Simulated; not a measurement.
Program: an electronic-structure code.

Input:

```yaml
crystal:
  periodic: [false, false, false]
  atoms:
    - { symbol: B, position_ang: [0.034739, 0.244665, -0.004141] }
    - { symbol: H, position_ang: [-0.24479, 0.748757, 1.045518] }
    - { symbol: H, position_ang: [1.157764, 0.107552, -0.396677] }
    - { symbol: F, position_ang: [-0.948731, -0.06309, -0.824199] }
    - { symbol: "N", position_ang: [0.047042, -2.268685, 1.118736] }
    - { symbol: H, position_ang: [-0.6306, -2.222119, 0.374714] }
    - { symbol: H, position_ang: [0.974011, -2.091965, 0.766366] }
    - { symbol: H, position_ang: [-0.186235, -1.618716, 1.852083] }
basis:
  gaussian: { orbitals: def2-SVP }
hamiltonian:
  xc: { name: BHLYP }
  dispersion: d4
neb:
  order_check: false
  images: 3
  f_tol: 0.05
  max_iterations: 8
  climbing: true
  final_atoms:
    - { symbol: B, position_ang: [0.23801141, -0.6264652, -0.75663896] }
    - { symbol: H, position_ang: [-0.45682424, -0.11044605, 3.27549912] }
    - { symbol: H, position_ang: [1.2503884, -0.00447217, -0.91107081] }
    - { symbol: F, position_ang: [-0.82071994, -0.33216026, -1.5026844] }
    - { symbol: "N", position_ang: [0.14355129, -1.64390741, 0.18292024] }
    - { symbol: H, position_ang: [-0.69494127, -2.18250015, 0.31722425] }
    - { symbol: H, position_ang: [0.91365327, -1.91965564, 0.76313236] }
    - { symbol: H, position_ang: [-0.36991893, -0.34399411, 2.56401819] }
  initial_path: idpp
  optimiser: quickmin
```

Launched with:

```bash
$ dft run input.yaml --threads 1 --pin off --max-ram 2048MiB --backend cpu --events-out ev --progress --plain --runs-dir out
```

What does the program answer?

The program refused the input.

```
Error: YAML parse error: error: line 33 column 14: unknown variant `quickmin`, expected one of quadratic_models, fire, lbfgs
  --> <input>:33:14
   |
31 |     - { symbol: H, position_ang: [-0.36991893, -0.34399411, 2.56401819] }
32 |   initial_path: idpp
33 |   optimiser: quickmin
   |              ^ unknown variant `quickmin`, expected one of quadratic_models, fire, lbfgs
```

Cost: the BHLYP-D4/def2-SVP path search behind this (8 atoms in its input) lasted 0.02 s of wall time on one thread of AMD EPYC 9R45 (Zen 5). The host was shared with other jobs. The program was a development build.
